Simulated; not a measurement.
Born–Oppenheimer molecular dynamics of CH2F2 + H4N (10 atoms, charge 1, multiplicity 1). It starts from a relaxed structure.

These are results of an electronic-structure code, RKS revPBE-D4/STO-3G, not measurements.

```
ensemble                      : NVE (velocity Verlet)
time step                     : 0.5 fs
steps asked                   : 150
starting velocities drawn for : 1000 K
seed                          : 429824
```

Frames 5 fs apart, positions in Å, forces in eV/Å.

Velocities at 0.0 fs (Å/ps):

```
N -3.64 -2.43 2.55
H -19.54 -16.58 6.33
H -9.00 40.85 33.09
H -2.98 43.85 -48.42
H 46.69 18.99 5.94
F 2.61 -2.67 -2.34
C -5.15 5.07 -1.23
F -0.25 -3.28 -0.07
H 25.32 -18.65 -38.20
H 26.99 17.22 66.04
```

```xyz
10
Properties=species:S:1:pos:R:3:forces:R:3 time_fs=0.0 energy_less_start_eV=0.000 T=1000
N 0.056 0.096 -1.600 0.00 0.01 0.00
H 0.303 -0.344 -0.508 0.00 0.00 0.01
H 0.869 0.654 -1.994 0.00 0.00 0.00
H -0.793 0.736 -1.587 0.01 0.00 0.00
H -0.150 -0.686 -2.289 0.00 0.00 0.00
F -1.191 0.548 1.138 0.00 0.00 0.00
C -0.072 -0.048 1.693 0.00 0.00 0.01
F 0.586 -0.853 0.601 0.00 0.00 0.00
H 0.705 0.705 2.043 -0.01 0.00 0.00
H -0.313 -0.806 2.503 0.00 0.01 -0.01
10
Properties=species:S:1:pos:R:3:forces:R:3 time_fs=5.0 energy_less_start_eV=0.466 T=552
N 0.035 0.103 -1.584 0.53 0.63 -1.23
H 0.203 -0.401 -0.475 -0.02 0.39 -0.05
H 0.832 0.785 -1.810 0.60 -0.88 0.15
H -0.747 0.808 -1.795 -0.71 -1.12 0.47
H 0.053 -0.668 -2.356 -0.19 0.99 0.67
F -1.180 0.535 1.127 -0.89 0.21 0.06
C -0.089 -0.031 1.697 2.77 -0.28 0.93
F 0.583 -0.871 0.601 -0.81 -0.64 0.20
H 0.814 0.657 1.864 -0.74 0.57 0.25
H -0.189 -0.651 2.689 -0.54 0.13 -1.46
10
Properties=species:S:1:pos:R:3:forces:R:3 time_fs=10.0 energy_less_start_eV=0.432 T=584
N 0.026 0.124 -1.579 0.13 0.91 0.59
H 0.103 -0.386 -0.459 0.15 -0.19 -0.30
H 0.891 0.754 -1.599 -0.54 0.33 -0.26
H -0.841 0.674 -1.917 0.58 -0.11 0.79
H 0.204 -0.544 -2.355 0.19 -1.19 -0.64
F -1.179 0.524 1.116 -0.57 -0.13 0.27
C -0.059 -0.014 1.706 1.56 1.26 -2.13
F 0.570 -0.896 0.604 -1.11 -0.24 0.38
H 0.785 0.736 1.753 -0.04 0.49 0.65
H -0.178 -0.526 2.673 -0.36 -1.13 0.66
10
Properties=species:S:1:pos:R:3:forces:R:3 time_fs=15.0 energy_less_start_eV=0.505 T=515
N 0.024 0.146 -1.573 1.94 -2.70 -0.34
H 0.040 -0.407 -0.503 0.40 -0.30 -0.01
H 0.859 0.793 -1.449 -0.65 0.97 -0.56
H -0.888 0.552 -1.889 -0.31 0.90 -0.03
H 0.365 -0.545 -2.368 -0.77 0.87 1.30
F -1.184 0.512 1.109 0.24 -0.29 0.30
C 0.000 0.022 1.684 -1.04 -0.10 0.07
F 0.544 -0.923 0.611 -0.70 0.68 0.40
H 0.729 0.907 1.781 0.13 -0.75 0.33
H -0.225 -0.586 2.682 0.75 0.70 -1.47
10
Properties=species:S:1:pos:R:3:forces:R:3 time_fs=20.0 energy_less_start_eV=0.496 T=524
N 0.044 0.143 -1.563 -1.56 2.17 2.38
H 0.072 -0.477 -0.539 0.47 0.49 0.56
H 0.674 1.006 -1.422 -0.07 -0.77 -0.45
H -0.928 0.561 -1.830 0.96 -0.97 0.08
H 0.421 -0.489 -2.265 0.72 -0.92 -2.12
F -1.187 0.497 1.106 0.61 0.18 0.31
C 0.042 0.061 1.653 -1.93 0.26 -1.79
F 0.509 -0.943 0.623 0.19 0.71 -0.43
H 0.719 0.941 1.879 0.57 -0.31 -0.38
H -0.146 -0.584 2.506 0.04 -0.83 1.83
10
Properties=species:S:1:pos:R:3:forces:R:3 time_fs=25.0 energy_less_start_eV=0.510 T=511
N 0.058 0.150 -1.530 1.64 -1.10 -1.06
H 0.205 -0.456 -0.476 0.04 0.29 -0.24
H 0.502 1.110 -1.493 0.93 -0.06 -0.04
H -0.907 0.430 -1.789 -1.49 -0.57 -0.29
H 0.505 -0.436 -2.372 -0.91 1.39 1.51
F -1.183 0.484 1.106 0.19 0.75 0.25
C 0.047 0.095 1.605 -0.82 -2.41 2.88
F 0.477 -0.954 0.629 0.79 0.33 -0.93
H 0.820 0.894 1.887 -0.17 -0.04 -1.07
H -0.031 -0.631 2.553 -0.21 1.42 -1.01
10
Properties=species:S:1:pos:R:3:forces:R:3 time_fs=30.0 energy_less_start_eV=0.429 T=590
N 0.080 0.156 -1.504 -1.83 1.58 0.08
H 0.351 -0.377 -0.451 -0.29 -0.46 -0.32
H 0.469 1.155 -1.574 -0.80 -0.05 0.51
H -1.002 0.143 -1.752 1.71 0.43 0.80
H 0.500 -0.232 -2.350 1.10 -1.70 -1.47
F -1.178 0.480 1.110 -0.70 0.97 0.17
C 0.036 0.090 1.596 1.04 0.26 -0.69
F 0.454 -0.961 0.625 0.86 -0.28 -0.64
H 0.894 0.850 1.672 -0.60 0.20 -0.48
H 0.033 -0.466 2.522 -0.49 -0.94 2.04
10
Properties=species:S:1:pos:R:3:forces:R:3 time_fs=35.0 energy_less_start_eV=0.471 T=549
N 0.093 0.174 -1.491 2.78 -1.08 -2.00
H 0.434 -0.381 -0.491 -0.27 0.03 0.24
H 0.302 1.212 -1.555 -0.53 0.18 0.28
H -0.907 -0.064 -1.596 -1.52 0.38 -0.36
H 0.594 -0.245 -2.389 -0.78 0.46 1.59
F -1.180 0.488 1.116 -0.85 0.43 0.32
C 0.041 0.080 1.593 0.34 -0.01 0.66
F 0.441 -0.972 0.613 0.61 -1.19 0.08
H 0.852 0.854 1.357 -0.11 0.20 1.08
H 0.006 -0.369 2.705 0.34 0.61 -1.90
10
Properties=species:S:1:pos:R:3:forces:R:3 time_fs=40.0 energy_less_start_eV=0.678 T=348
N 0.125 0.183 -1.496 -2.84 -0.16 2.28
H 0.452 -0.379 -0.486 -0.10 0.46 0.16
H 0.028 1.256 -1.476 0.90 -0.71 -0.40
H -0.918 -0.150 -1.496 1.14 0.27 -0.79
H 0.631 -0.253 -2.283 0.56 0.12 -1.55
F -1.193 0.501 1.126 -0.50 -0.20 0.45
C 0.053 0.075 1.589 -0.37 2.29 -3.65
F 0.437 -0.997 0.602 0.44 -0.82 0.74
H 0.784 0.897 1.275 0.37 -0.12 1.13
H 0.041 -0.212 2.635 0.41 -1.11 1.63
10
Properties=species:S:1:pos:R:3:forces:R:3 time_fs=45.0 energy_less_start_eV=0.510 T=509
N 0.131 0.183 -1.480 0.07 -0.84 -0.54
H 0.451 -0.304 -0.447 0.14 -0.66 -0.15
H -0.070 1.217 -1.473 0.77 0.54 -0.25
H -0.834 -0.216 -1.570 -0.74 -0.53 -0.56
H 0.695 -0.170 -2.345 -0.48 0.85 0.95
F -1.211 0.512 1.141 0.20 -0.26 0.28
C 0.058 0.103 1.542 0.00 0.04 1.81
F 0.438 -1.030 0.600 0.26 1.15 0.63
H 0.810 0.943 1.421 0.24 -0.07 -0.41
H 0.155 -0.230 2.678 -0.47 -0.23 -1.76
10
Properties=species:S:1:pos:R:3:forces:R:3 time_fs=50.0 energy_less_start_eV=0.505 T=514
N 0.125 0.171 -1.465 -0.40 0.10 -1.71
H 0.472 -0.363 -0.441 -0.20 -0.64 -0.23
H -0.007 1.234 -1.508 -0.56 -0.31 0.74
H -0.797 -0.329 -1.751 0.56 0.87 0.24
H 0.744 0.056 -2.329 0.36 -0.70 0.41
F -1.227 0.521 1.160 0.77 -0.03 0.15
C 0.063 0.136 1.513 0.33 -0.04 -0.18
F 0.442 -1.050 0.605 0.27 1.79 -0.13
H 0.875 0.964 1.488 -0.67 -0.46 -0.79
H 0.178 -0.339 2.492 -0.46 -0.57 1.50
10
Properties=species:S:1:pos:R:3:forces:R:3 time_fs=55.0 energy_less_start_eV=0.475 T=542
N 0.117 0.162 -1.473 1.23 -0.48 -1.07
H 0.442 -0.542 -0.486 -0.58 0.75 -0.03
H -0.045 1.210 -1.395 -0.52 -0.17 0.54
H -0.720 -0.303 -1.925 -0.44 0.31 -0.04
H 0.861 0.133 -2.240 0.06 -0.37 0.23
F -1.234 0.529 1.181 0.86 0.17 -0.15
C 0.068 0.158 1.495 -1.40 -3.16 1.66
F 0.450 -1.049 0.608 0.24 0.80 -0.64
H 0.858 0.936 1.388 0.40 0.55 -0.10
H 0.095 -0.497 2.470 0.16 1.60 -0.40
```

Of the whole run (75 fs, mean temperature of the second half 477 K): The conserved energy stayed within 0.47 meV per atom of its start (net change 0.4 meV per atom), so the integration is sound. The temperature averaged 0.48 of the 1000 K drawn at the start: a run that starts near a minimum puts about half its kinetic energy into the potential. A run of 0.075 ps of so small a system gives no equilibrium averages. Limits of this set-up: minimal basis, the dipole of an ion depends on the origin.

The run took 2.4 min on 1 thread of Arm Neoverse V1, with other jobs on the host, peak memory 0.078 GiB.
